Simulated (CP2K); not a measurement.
# C4H6O2 (SMILES C=CC(=O)OC) at SVWN5/6-31G(d) (spherical functions)

Aim: the energy change on altering one bond length of C4H6O2 at SVWN5/6-31G* (spherical functions), from 2 runs. 

Program for the calculation: CP2K 2026.2.

### 1 The molecule

The species is C4H6O2 (12 atoms), meant as a singlet with charge 0. As SMILES, `C=CC(=O)OC`. Geometry: relaxed at PBE0-D4/def2-TZVP. This is one conformer, not always the lowest.

Bond lengths: C1–C2 1.325 Å, C2–C3 1.478 Å, C3–O4 1.203 Å, C3–O5 1.341 Å, O5–C6 1.423 Å, C1–H7 1.084 Å, C1–H8 1.083 Å, C2–H9 1.084 Å, C6–H10 1.091 Å, C6–H11 1.088 Å, C6–H12 1.091 Å. Some angles: C1–C2–C3 120.5°, C2–C3–O4 125.8°, C2–C3–O5 110.7°, O4–C3–O5 123.5°, C3–O5–C6 115.1°, C1–C2–H9 122.5°, C3–C2–H9 117.0°, C2–C1–H7 120.1°, C2–C1–H8 121.6°, O5–C6–H10 110.6°.

### 2 A single-point energy at SVWN5/6-31G(d) (spherical functions)

File mol.inp:

```
&GLOBAL
  PROJECT_NAME mol
  RUN_TYPE ENERGY
  PRINT_LEVEL MEDIUM
&END
&FORCE_EVAL
  METHOD Quickstep
  &DFT
    BASIS_SET_FILE_NAME ./6_31gs.basis
    POTENTIAL_FILE_NAME POTENTIAL
    # Quickstep
    &QS
      METHOD GAPW
      EPS_DEFAULT 1.0E-10
    &END
    # plane-wave cutoff in Ry
    &MGRID
      CUTOFF 280
      REL_CUTOFF 50
      NGRIDS 4
    &END
    &POISSON
      PERIODIC NONE
      POISSON_SOLVER MULTIPOLE
    &END
    &SCF
      SCF_GUESS ATOMIC
      EPS_SCF 1.0E-07
      MAX_SCF 150
      ADDED_MOS 10
      &DIAGONALIZATION
        ALGORITHM STANDARD
      &END
      &MIXING
        METHOD DIRECT_P_MIXING
        ALPHA 0.4
      &END
    &END
    # functional
    &XC
      &XC_FUNCTIONAL
        &LDA_X
        &END
        &LDA_C_VWN
        &END
      &END
    &END
    &PRINT
      &MOMENTS
        PERIODIC F
        REFERENCE COM
        MAX_MOMENT 1
      &END
      &MO ON
        ENERGIES T
        OCCUPATION_NUMBERS T
        NDIGITS 6
        &EACH
          QS_SCF 0
        &END
        ADD_LAST NUMERIC
      &END
      &LOWDIN ON
      &END
      &HIRSHFELD OFF
      &END
    &END
  &END
  # structure
  &SUBSYS
    &CELL
      ABC 12.7 11.1 9
      PERIODIC NONE
    &END
    &COORD
      C      4.061950     6.727000     4.677450
      C      5.352350     6.622100     4.961650
      C      6.118050     5.427000     4.548350
      O      5.677250     4.481900     3.947850
      O      7.397950     5.527800     4.934950
      C      8.223350     4.423700     4.583950
      H      3.557850     5.932900     4.137650
      H      3.484750     7.594900     4.971950
      H      5.894250     7.391700     5.498850
      H      8.248650     4.292300     3.501150
      H      9.215250     4.660200     4.962550
      H      7.849450     3.505100     5.038750
    &END
    &KIND C
      BASIS_SET 6-31Gs
      POTENTIAL ALL
      LEBEDEV_GRID 194
      RADIAL_GRID 100
    &END
    &KIND O
      BASIS_SET 6-31Gs
      POTENTIAL ALL
      LEBEDEV_GRID 194
      RADIAL_GRID 100
    &END
    &KIND H
      BASIS_SET 6-31Gs
      POTENTIAL ALL
      LEBEDEV_GRID 194
      RADIAL_GRID 100
    &END
  &END
&END
```

Run with:

```
OMP_NUM_THREADS=1 cp2k.psmp mol.inp > mol.out
```

Standard output:

```text
CP2K| version string:                                       CP2K version 2026.2
[...]
 GLOBAL| Method name                                                        CP2K
[...]
 GLOBAL| Run type                                                         ENERGY
[...]
 DFT| Spin restricted Kohn-Sham (RKS) calculation                            RKS
 DFT| Multiplicity                                                             1
[...]
 DFT| Charge                                                                   0
[...]
 FUNCTIONAL| LDA_X:
[...]
 FUNCTIONAL| LDA_C_VWN:
[...]
 QS| Method:                                                                GAPW
[...]
 QS| Density cutoff [a.u.]:                                                140.0
[...]
 QS| Relative density cutoff [a.u.]:                                        25.0
[...]
                             - Atoms:                                         12
[...]
                             - Spherical basis functions:                     96
[...]
 Number of electrons:                                                         46
[...]
     1 P_Mix/Diag. 0.40E+00    0.6     0.64047462      -304.9716739730 -3.05E+02
[...]
    26 DIIS/Diag.  0.16E-06    0.6     0.00000008      -303.9313222369  2.84E-13
  *** SCF run converged in    26 steps ***
[...]
  Overlap energy of the core charge distribution:               0.00001372599287
  Self energy of the core charge distribution:               -270.73407068515826
  Core Hamiltonian energy:                                    -39.13439519175314
  Hartree energy:                                              92.30530166831528
  Exchange-correlation energy:                                -16.51527273685784
[...]
                     Mulliken Population Analysis
 #  Atom  Element  Kind  Atomic population                           Net charge
       1     C        1          6.358601                             -0.358601
       2     C        1          6.128953                             -0.128953
       3     C        1          5.575220                              0.424780
       4     O        2          8.369558                             -0.369558
       5     O        2          8.363281                             -0.363281
       6     C        1          6.339147                             -0.339147
       7     H        3          0.806538                              0.193462
       8     H        3          0.824192                              0.175808
       9     H        3          0.828099                              0.171901
      10     H        3          0.799319                              0.200681
      11     H        3          0.807475                              0.192525
      12     H        3          0.799617                              0.200383
[...]
  Dipole moment [Debye]
    X=  0.8765664E+00 Y=  0.9529647E+00 Z=  0.7196265E+00  Total=      1.4813415
 ENERGY| Total FORCE_EVAL ( QS ) energy [hartree]           -303.931322236871381
[...]
```

It took 17 s on 1 thread of Arm Neoverse V1, shared host; peak memory 0.64 GiB.

### 3 The distorted shape at the same level

File mol.inp:

```
&GLOBAL
  PROJECT mol
  RUN_TYPE ENERGY
  PRINT_LEVEL MEDIUM
&END GLOBAL
&FORCE_EVAL
  METHOD QS
  &DFT
    BASIS_SET_FILE_NAME ./6_31gs.basis
    POTENTIAL_FILE_NAME POTENTIAL
    &QS
      METHOD GAPW
      EPS_DEFAULT 1.0E-10
    &END QS
    &MGRID
      CUTOFF 280
      REL_CUTOFF 50
      NGRIDS 4
    &END MGRID
    &POISSON
      PERIODIC NONE
      POISSON_SOLVER MULTIPOLE
    &END POISSON
    &SCF
      SCF_GUESS ATOMIC
      EPS_SCF 1.0E-07
      MAX_SCF 80
      ADDED_MOS 5
      &DIAGONALIZATION
        ALGORITHM STANDARD
      &END DIAGONALIZATION
      &MIXING
        METHOD PULAY_MIXING
        ALPHA 0.2
        NBUFFER 8
      &END MIXING
    &END SCF
    &XC
      &XC_FUNCTIONAL
        &LDA_X
        &END LDA_X
        &LDA_C_VWN
        &END LDA_C_VWN
      &END XC_FUNCTIONAL
    &END XC
    ! extra output
    &PRINT
      &MOMENTS
        PERIODIC F
        REFERENCE COM
        MAX_MOMENT 1
      &END MOMENTS
      &MO ON
        ENERGIES T
        OCCUPATION_NUMBERS T
        NDIGITS 6
        &EACH
          QS_SCF 0
        &END EACH
        ADD_LAST NUMERIC
      &END MO
      &LOWDIN ON
      &END LOWDIN
      &HIRSHFELD OFF
      &END HIRSHFELD
    &END PRINT
  &END DFT
  &SUBSYS
    &CELL
      ABC 12.7 11.1 9
      PERIODIC NONE
    &END CELL
    &COORD
      UNIT bohr
      C     -4.0105166     2.4855133     0.2329711
      C     -1.5720140     2.2872810     0.7700313
      C     -0.1250507     0.0288693    -0.0109925
      O     -1.0830020    -2.0250305    -1.3160053
      O      2.2936097     0.2193537     0.7195756
      C      3.8533897    -1.8670929     0.0562817
      H     -4.9631276     0.9848818    -0.7871031
      H     -5.1012665     4.1256066     0.7894954
      H     -0.5479714     3.7416143     1.7851921
      H      3.9011997    -2.1154029    -1.9899137
      H      5.7278090    -1.4201726     0.7717320
      H      3.1468211    -3.6029953     0.9157292
    &END COORD
    &TOPOLOGY
      &CENTER_COORDINATES
      &END CENTER_COORDINATES
    &END TOPOLOGY
    &KIND C
      BASIS_SET 6-31Gs
      POTENTIAL ALL
      LEBEDEV_GRID 194
      RADIAL_GRID 100
    &END KIND
    &KIND O
      BASIS_SET 6-31Gs
      POTENTIAL ALL
      LEBEDEV_GRID 194
      RADIAL_GRID 100
    &END KIND
    &KIND H
      BASIS_SET 6-31Gs
      POTENTIAL ALL
      LEBEDEV_GRID 194
      RADIAL_GRID 100
    &END KIND
  &END SUBSYS
&END FORCE_EVAL
```

Run with:

```
OMP_NUM_THREADS=1 cp2k.psmp -i mol.inp > mol.out 2>&1
```

Standard output, shortened:

```text
CP2K| version string:                                       CP2K version 2026.2
[...]
 GLOBAL| Method name                                                        CP2K
[...]
 GLOBAL| Run type                                                         ENERGY
[...]
 DFT| Spin restricted Kohn-Sham (RKS) calculation                            RKS
 DFT| Multiplicity                                                             1
[...]
 DFT| Charge                                                                   0
[...]
 FUNCTIONAL| LDA_X:
[...]
 FUNCTIONAL| LDA_C_VWN:
[...]
 QS| Method:                                                                GAPW
[...]
 QS| Density cutoff [a.u.]:                                                140.0
[...]
 QS| Relative density cutoff [a.u.]:                                        25.0
[...]
                             - Atoms:                                         12
[...]
                             - Spherical basis functions:                     96
[...]
 Number of electrons:                                                         46
[...]
     1 NoMix/Diag. 0.20E+00    0.6     0.60496240      -304.7195888666 -3.05E+02
[...]
    28 Pulay/Diag. 0.20E+00    0.8     0.00000008      -303.9030389072 -4.40E-07
  *** SCF run converged in    28 steps ***
[...]
  Overlap energy of the core charge distribution:               0.00001150372595
  Self energy of the core charge distribution:               -270.73407068515826
  Core Hamiltonian energy:                                    -39.58404560525927
  Hartree energy:                                              92.71717036581116
  Exchange-correlation energy:                                -16.39619636944569
[...]
                     Mulliken Population Analysis
 #  Atom  Element  Kind  Atomic population                           Net charge
       1     C        1          6.347397                             -0.347397
       2     C        1          6.125729                             -0.125729
       3     C        1          5.547267                              0.452733
       4     O        2          8.470420                             -0.470420
       5     O        2          8.340530                             -0.340530
[...]
  Dipole moment [Debye]
    X=  0.1167816E+01 Y=  0.1491379E+01 Z=  0.1073799E+01  Total=      2.1773954
 ENERGY| Total FORCE_EVAL ( QS ) energy [hartree]           -303.903038907249822
[...]
```

It took 22 s on 1 thread of Arm Neoverse V1, shared host; peak memory 1 GiB.

### 4 Outcome

Level: SVWN5/6-31G* (spherical functions).

```
                                                         quantity          value
                                        first shape: total energy  -303.93132 Eh
                                       first shape: dipole moment         1.48 D
                                         first shape: HOMO energy       -6.17 eV
                                         first shape: LUMO energy       -2.09 eV
                                       first shape: HOMO–LUMO gap        4.08 eV
                                    distorted shape: total energy  -303.90304 Eh
                                   distorted shape: dipole moment         2.18 D
                                     distorted shape: HOMO energy       -5.68 eV
                                     distorted shape: LUMO energy       -2.55 eV
                                   distorted shape: HOMO–LUMO gap        3.13 eV
energy change with the C3–O4 bond stretched from 1.203 to 1.384 Å       0.770 eV
```

In words: With the C3–O4 bond stretched from 1.203 to 1.384 Å the energy rises by 0.77 eV (74.3 kJ/mol). The first shape isn't relaxed at this level, so the change isn't measured from a minimum.
